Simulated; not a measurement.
in.yaml

```yaml
crystal:
  periodic: [false, false, false]
  atoms:
    - {symbol: B, position_ang: [0.000000, 0.000000, 1.484785]}
    - {symbol: Al, position_ang: [0.000000, 0.000000, -0.755666]}
    - {symbol: H, position_ang: [0.000000, 1.004980, 2.151421]}
    - {symbol: H, position_ang: [0.000000, -1.004980, 2.151421]}
basis:
  gaussian: {orbitals: cc-pVDZ}
magnetization: {spin_polarized: true, initial_magnetization: 0}
correlation: {method: ccsdt_q, electrons: outside_noble_gas}
```

```sh
$ dft run in.yaml --threads 1 --pin off --events-out ev --progress --plain --max-ram 2393MiB
```

(1) Roughly how long does this take on 1 thread of Arm Neoverse V2, shared host, and how much host memory?

```
776 factors; integrals over basis functions are off by at most 2.1e-7 eV
mean field evaluation 1: about -7283.2279 eV, gradient 7.6e0 eV
mean field evaluation 2: about -7283.2426 eV, gradient 7.6e0 eV
mean field evaluation 4: about -7283.9742 eV, gradient 5.8e-1 eV
mean field evaluation 8: about -7283.9806 eV, gradient 6.0e-4 eV
mean field evaluation 16: about -7284.0017 eV, gradient 3.1e-1 eV
mean field evaluation 32: about -7284.1523 eV, gradient 4.3e-1 eV
mean field evaluation 64: about -7283.9806 eV, gradient 7.6e-6 eV
mean field evaluation 96: about -7283.3116 eV, gradient 4.0e0 eV
mean field evaluation 128: about -7283.4123 eV, gradient 5.2e-3 eV
mean field evaluation 160: about -7282.6704 eV, gradient 3.5e0 eV
...
cycle  21  -4.37231822 eV  change    1.8e-5 eV  update   6.1e-6
cycle  22  -4.37231169 eV  change    6.5e-6 eV  update   3.1e-6
cycle  23  -4.37230999 eV  change    1.7e-6 eV  update   1.6e-6
cycle  24  -4.37230919 eV  change    8.0e-7 eV  update   1.1e-6
cycle  25  -4.37230922 eV  change   -3.1e-8 eV  update   6.1e-7
cycle  26  -4.37230921 eV  change    1.5e-8 eV  update   4.2e-7
cycle  27  -4.37230945 eV  change   -2.4e-7 eV  update   3.2e-7
cycle  28  -4.37230987 eV  change   -4.2e-7 eV  update   2.6e-7
cycle  29  -4.37231013 eV  change   -2.6e-7 eV  update   1.8e-7
cycle  30  -4.37231046 eV  change   -3.3e-7 eV  update   1.2e-7
perturbative correction -0.00652080 eV, -0.0002396348 hartree
Total energy: -7288.54234389 eV, -267.8489907867 hartree
```

Results:

(1) 15 s wall and 0.21 GiB.
